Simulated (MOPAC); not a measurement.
MOPAC input (PM6):

```
PM6 FORCE THERMO(298,298) PRECISE LET UHF MS=0.5 GEO-OK AUX(PRECISION=9) THREADS=1
C2H4N

C    -0.00505814 1   -0.32798824 1    0.75920675 1
N     0.02424374 1    0.92305348 1   -0.00306506 1
C    -0.01229793 1   -0.33282179 1   -0.75701154 1
H    -0.90976040 1   -0.57176923 1    1.32597176 1
H    -0.92239744 1   -0.58019316 1   -1.31352977 1
H     0.89090150 1   -0.61910817 1    1.31751233 1
H     0.87825692 1   -0.62752957 1   -1.32199662 1
```

From the output:

```
     H    7   4.241943

          HEAT OF FORMATION =      64.041925 KCALS/MOLE

          ZERO POINT ENERGY      32.371 KCAL/MOL

           NORMAL COORDINATE ANALYSIS (Total motion = 1 Angstrom)

   Root No.       1         2         3         4         5         6         7         8

                 1 B1      1 A2      1 A1      2 B1      1 B2      2 A2      2 A1      2 B2

                 732.0     823.0     927.3     936.3     995.0    1039.4    1084.1    1111.8

           1   -0.0000    0.0000    0.0088   -0.0000    0.1741   -0.0000   -0.0192    0.0229
           2    0.0000   -0.0000    0.1008   -0.0000    0.0018   -0.0000    0.0503   -0.0469
           3    0.0027   -0.0136    0.0000    0.0402    0.0000    0.0633   -0.0000   -0.0000
           4   -0.0000    0.0000    0.0953    0.0000   -0.0920    0.0000    0.0129    0.0101
           5   -0.0000    0.0000   -0.0576    0.0000   -0.1521    0.0000   -0.0078    0.0168
           6    0.0206   -0.0000    0.0000   -0.0425   -0.0000   -0.0000    0.0000    0.0000
           7    0.0000   -0.0000   -0.0852   -0.0000   -0.0793    0.0000   -0.0534   -0.0522
           8   -0.0000   -0.0000   -0.0546   -0.0000    0.1550    0.0000   -0.0064   -0.0015
           9    0.0027    0.0136   -0.0000    0.0402    0.0000   -0.0633   -0.0000   -0.0000
          10    0.0101    0.1913   -0.0400   -0.1983    0.1178   -0.0829    0.1252   -0.1144
          11   -0.2270   -0.1379    0.1668    0.0161    0.0124   -0.1861   -0.1801    0.1866
          12   -0.0876    0.0595   -0.0006   -0.0921   -0.0011   -0.0787    0.0016    0.0082
          13    0.2057   -0.2110   -0.1663   -0.1064   -0.0438   -0.1263    0.2176    0.2183
          14    0.0965    0.1054   -0.0421    0.1681    0.1101   -0.1598   -0.0272   -0.0146
          15   -0.0876   -0.0595   -0.0006   -0.0921    0.0011    0.0787    0.0016   -0.0082
          16   -0.0101   -0.1913   -0.0400    0.1983    0.1178    0.0829    0.1252   -0.1144
          17    0.2270    0.1379    0.1668   -0.0161    0.0124    0.1861   -0.1801    0.1866
          18   -0.0876    0.0595    0.0006   -0.0921    0.0011   -0.0787   -0.0016   -0.0082
          19   -0.2057    0.2110   -0.1663    0.1064   -0.0438    0.1263    0.2176    0.2184
          20   -0.0965   -0.1054   -0.0421   -0.1681    0.1101    0.1598   -0.0272   -0.0146
          21   -0.0876   -0.0595    0.0006   -0.0921   -0.0011    0.0787   -0.0016    0.0082

   Root No.       9        10        11        12        13        14        15

                 3 B2      3 A1      4 A1      3 A2      3 B1      4 B2      5 A1

                1282.5    1290.4    1517.7    2681.2    2701.9    2759.9    2760.8

           1   -0.0223    0.0084   -0.1852    0.0000    0.0000   -0.0161    0.0168
           2   -0.0141    0.0060   -0.1012   -0.0000    0.0000   -0.0124    0.0099
           3   -0.0000   -0.0000   -0.0000   -0.0276   -0.0293   -0.0000   -0.0000
           4   -0.0029    0.0151    0.1629    0.0000    0.0000   -0.0017    0.0017
           5   -0.0047   -0.0091   -0.0985    0.0000    0.0000   -0.0027   -0.0010
           6   -0.0000    0.0000   -0.0000   -0.0000   -0.0024   -0.0000   -0.0000
           7   -0.0021   -0.0015    0.0036   -0.0000    0.0000   -0.0035   -0.0010
           8   -0.0263   -0.0102    0.2111   -0.0000    0.0000   -0.0200   -0.0194
           9    0.0000    0.0000    0.0000    0.0276   -0.0293    0.0000    0.0000
          10    0.1610   -0.1632   -0.0528   -0.1253   -0.1248    0.1163   -0.1163
          11    0.0895   -0.1049   -0.0312   -0.0782   -0.0788    0.0743   -0.0727
          12    0.1466   -0.1420    0.0750    0.1844    0.1826   -0.1952    0.1967
          13    0.0045    0.0170    0.0031   -0.0110    0.0118    0.0118    0.0104
          14    0.1841    0.1933    0.0612   -0.1473    0.1472    0.1376    0.1368
          15   -0.1466   -0.1420    0.0750   -0.1844    0.1826    0.1952    0.1967
          16    0.1610   -0.1632   -0.0528    0.1253    0.1248    0.1163   -0.1163
          17    0.0895   -0.1049   -0.0312    0.0782    0.0788    0.0743   -0.0727
          18   -0.1466    0.1420   -0.0750    0.1844    0.1826    0.1952   -0.1967
          19    0.0045    0.0170    0.0031    0.0110   -0.0118    0.0118    0.0104
          20    0.1841    0.1933    0.0612    0.1473   -0.1472    0.1376    0.1368
          21    0.1466    0.1420   -0.0750   -0.1844    0.1826   -0.1952   -0.1967

           MASS-WEIGHTED COORDINATE ANALYSIS (NORMAL COORDINATES)

   Root No.       1         2         3         4         5         6         7         8

                 1 B1      1 A2      1 A1      2 B1      1 B2      2 A2      2 A1      2 B2

                 732.0     823.0     927.3     936.3     995.0    1039.4    1084.1    1111.8

           1   -0.0000    0.0000    0.0413   -0.0000    0.5447   -0.0000   -0.1288    0.1545
           2    0.0000   -0.0000    0.4763   -0.0000    0.0056   -0.0000    0.3374   -0.3163
           3    0.0187   -0.0955    0.0000    0.2746    0.0000    0.4084   -0.0000   -0.0000
           4   -0.0000    0.0000    0.4859    0.0000   -0.3106    0.0000    0.0938    0.0738
           5   -0.0000    0.0000   -0.2938    0.0000   -0.5138    0.0000   -0.0567    0.1221
           6    0.1560   -0.0000    0.0000   -0.3132   -0.0000   -0.0000    0.0000    0.0000
           7    0.0000   -0.0000   -0.4026   -0.0000   -0.2481    0.0000   -0.3586   -0.3519
           8   -0.0000   -0.0000   -0.2579   -0.0000    0.4849    0.0000   -0.0427   -0.0101
           9    0.0187    0.0955   -0.0000    0.2746    0.0000   -0.4084   -0.0000   -0.0000
          10    0.0204    0.3897   -0.0547   -0.3919    0.1068   -0.1549    0.2434   -0.2234
          11   -0.4602   -0.2809    0.2283    0.0319    0.0112   -0.3478   -0.3501    0.3644
          12   -0.1776    0.1211   -0.0008   -0.1821   -0.0010   -0.1472    0.0031    0.0161
          13    0.4170   -0.4298   -0.2276   -0.2103   -0.0397   -0.2360    0.4231    0.4265
          14    0.1957    0.2146   -0.0576    0.3323    0.0998   -0.2987   -0.0529   -0.0285
          15   -0.1776   -0.1211   -0.0008   -0.1821    0.0010    0.1472    0.0031   -0.0161
          16   -0.0204   -0.3897   -0.0547    0.3919    0.1068    0.1549    0.2434   -0.2234
          17    0.4602    0.2809    0.2283   -0.0319    0.0112    0.3478   -0.3501    0.3644
          18   -0.1776    0.1211    0.0008   -0.1821    0.0010   -0.1472   -0.0031   -0.0161
          19   -0.4170    0.4298   -0.2276    0.2103   -0.0397    0.2360    0.4231    0.4265
          20   -0.1957   -0.2146   -0.0576   -0.3323    0.0998    0.2987   -0.0529   -0.0285
          21   -0.1777   -0.1211    0.0008   -0.1821   -0.0010    0.1472   -0.0031    0.0161

   Root No.       9        10        11        12        13        14        15

                 3 B2      3 A1      4 A1      3 A2      3 B1      4 B2      5 A1

                1282.5    1290.4    1517.7    2681.2    2701.9    2759.9    2760.8

           1   -0.1579    0.0593   -0.5050    0.0000    0.0000   -0.1137    0.1184
           2   -0.0994    0.0427   -0.2760   -0.0000    0.0000   -0.0874    0.0699
           3   -0.0000   -0.0000   -0.0000   -0.1940   -0.2058   -0.0000   -0.0000
           4   -0.0219    0.1153    0.4796    0.0000    0.0000   -0.0127    0.0130
           5   -0.0361   -0.0697   -0.2900    0.0000    0.0000   -0.0210   -0.0079
           6   -0.0000    0.0000   -0.0000   -0.0000   -0.0180   -0.0000   -0.0000
           7   -0.0147   -0.0103    0.0098   -0.0000    0.0000   -0.0245   -0.0069
           8   -0.1860   -0.0724    0.5755   -0.0000    0.0000   -0.1413   -0.1373
           9    0.0000    0.0000    0.0000    0.1940   -0.2058    0.0000    0.0000
          10    0.3294   -0.3345   -0.0417   -0.2550   -0.2543    0.2382   -0.2379
          11    0.1832   -0.2149   -0.0247   -0.1591   -0.1606    0.1522   -0.1487
          12    0.3001   -0.2910    0.0592    0.3753    0.3719   -0.3996    0.4022
          13    0.0092    0.0349    0.0025   -0.0224    0.0240    0.0241    0.0212
          14    0.3768    0.3961    0.0484   -0.2998    0.2998    0.2816    0.2797
          15   -0.3001   -0.2910    0.0592   -0.3753    0.3719    0.3996    0.4022
          16    0.3294   -0.3345   -0.0417    0.2550    0.2543    0.2382   -0.2379
          17    0.1832   -0.2149   -0.0247    0.1591    0.1606    0.1522   -0.1487
          18   -0.3001    0.2910   -0.0592    0.3753    0.3719    0.3996   -0.4022
          19    0.0092    0.0349    0.0025    0.0224   -0.0240    0.0241    0.0212
          20    0.3768    0.3961    0.0484    0.2998   -0.2998    0.2816    0.2797
          21    0.3001    0.2910   -0.0592   -0.3753    0.3719   -0.3996   -0.4022

          DESCRIPTION OF VIBRATIONS

 VIBRATION          1    1B1         ATOM PAIR     ENERGY CONTRIBUTION    RADIAL
 FREQUENCY           732.04         C 3 -- H 5         +24.8% ( 64.6%)      0.3%
 TRANSITION DIPOLE   0.3634         C 3 -- H 7         +24.8% ( 64.6%)      0.3%
 TRAVEL (Ang.)       0.6097         C 1 -- H 6         +24.8% ( 64.6%)      0.3%
 REDUCED MASS        0.2478         C 1 -- H 4         +24.8% ( 64.6%)      0.3%
 EFFECTIVE MASS      1.1776
 FORCE CONSTANT      0.0782

 VIBRATION          2    1A2         ATOM PAIR     ENERGY CONTRIBUTION    RADIAL
 FREQUENCY           823.00         C 1 -- H 4         +24.2% ( 57.8%)      2.3%
 TRANSITION DIPOLE   0.0000         C 3 -- H 5         +24.2% ( 57.8%)      2.3%
 TRAVEL (Ang.)       0.5784         C 1 -- H 6         +24.2% ( 57.8%)      2.3%
 REDUCED MASS        0.2449         C 3 -- H 7         +24.2% ( 57.8%)      2.3%
 EFFECTIVE MASS      1.2472
 FORCE CONSTANT      0.0977

 VIBRATION          3    1A1         ATOM PAIR     ENERGY CONTRIBUTION    RADIAL
 FREQUENCY           927.35         C 1 -- C 3         +25.9% ( 80.3%)    100.0%
 TRANSITION DIPOLE   0.3664         N 2 -- C 3         +21.5% ( 73.2%)     25.0%
 TRAVEL (Ang.)       0.1634         C 1 -- N 2         +21.5% ( 73.2%)     25.0%
 REDUCED MASS        2.7235         C 3 -- H 5          +7.8% ( 43.9%)     21.2%
 EFFECTIVE MASS     10.9069
 FORCE CONSTANT      1.3800

 VIBRATION          4    2B1         ATOM PAIR     ENERGY CONTRIBUTION    RADIAL
 FREQUENCY           936.33         C 3 -- H 5         +20.0% ( 56.1%)     10.9%
```
